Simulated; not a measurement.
Mulliken charges of C$_{2}$H$_{4}$ClN, SMILES `N=CCCl` from ωB97M-V/def2-TZVPP (PBE0-D4/def2-TZVP geometry).

```tsv
atom	x (Å)	y (Å)	z (Å)	charge (e)
N1	-0.661	1.517	-0.216	-0.214
C2	0.076	0.695	0.382	-0.059
C3	0.321	-0.753	0.069	-0.107
Cl4	-0.574	-1.334	-1.343	-0.111
H5	-1.123	1.065	-1.011	0.119
H6	0.636	1.039	1.258	0.107
H7	0.033	-1.370	0.923	0.132
H8	1.384	-0.916	-0.119	0.132
```

Problem. By hand: the dipole of these point charges (1 e Å = 4.8032 D).

Solution. Σ q r = (0.288, -0.201, 0.286) e Å, of length 0.453 e Å = 2.18 D.

Problem. How does the dipole of the full density compare? (Best estimate.)

Solution. The program gave: (0.300, -0.352, 0.236) e Å, 2.49 D; the point charges give 0.88 times that, at 17° from its direction.

Point charges leave out the atoms' own dipoles, such as those of lone pairs, and Mulliken's split depends on the basis, so the close match here is no proof of good charges.

Wall-clock times of runs on this molecule (8 atoms): PBE0-D4/def2-TZVPP single point, 2.6 s; PBE0-D4/def2-TZVP vibrational analysis, 96 s. They ran on 2 threads of Arm Neoverse V1. The hosts were shared, so the times are rough. The program was a development build.
